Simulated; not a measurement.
A run for the program: R-B97M-V/def2-TZVPPD on SiH4 (SMILES [SiH4]). Files ending in .json are basis or fitting sets from the Basis Set Exchange.

Input:
```yaml
crystal:
  periodic: [false, false, false]
  atoms:
    - {symbol: Si, position_ang: [-0.00624670, 0.15045999, 0.19760348]}
    - {symbol: H, position_ang: [-0.82315555, 1.07555603, 1.01331539]}
    - {symbol: H, position_ang: [1.37651391, 0.65870729, 0.08434713]}
    - {symbol: H, position_ang: [-0.60913515, -0.00417720, -1.14389018]}
    - {symbol: H, position_ang: [0.01719270, -1.17477879, 0.86582093]}
basis:
  gaussian:
    orbitals: def2-TZVPPD.json
hamiltonian:
  xc: {name: B97M-V}
scf: {lower_state_search: off}
```

The log:

```
Functional definition: B97M-V
[...]
these checks for a lower state are left out or cut short: stability, starts, cluster_reference, orbital_swaps, neighbouring_geometries, increment
integrals: 0.03 GiB planned
541 factors; their error is unknown
mean field: 0.32 GiB planned
mean field evaluation 1: about -7940.0395 eV, gradient 1.1e1 eV
mean field evaluation 2: about -7940.4702 eV, gradient 6.1e0 eV
mean field evaluation 4: about -7940.5992 eV, gradient 1.5e-1 eV
mean field evaluation 8: about -7940.5870 eV, gradient 2.7e-1 eV
mean field evaluation 16: about -7940.5871 eV, gradient 2.8e-6 eV
mean field -7940.58705957 eV, -291.8111921159 hartree, gradient 1.0e-6 eV, S^2 0.000000; 0 other end points of the search recorded, 0 dependent functions left out
reference -7940.58711109 eV, -291.8111940094 hartree; 9, 9 occupied and 107, 107 virtual orbitals, 541 factors
Total energy: -7940.58711109 eV, -291.8111940094 hartree
Checks for a lower state left out: stability, starts, cluster_reference, orbital_swaps, neighbouring_geometries, increment
```

Self-consistency was reached.

Cost: very roughly 4 core-seconds.
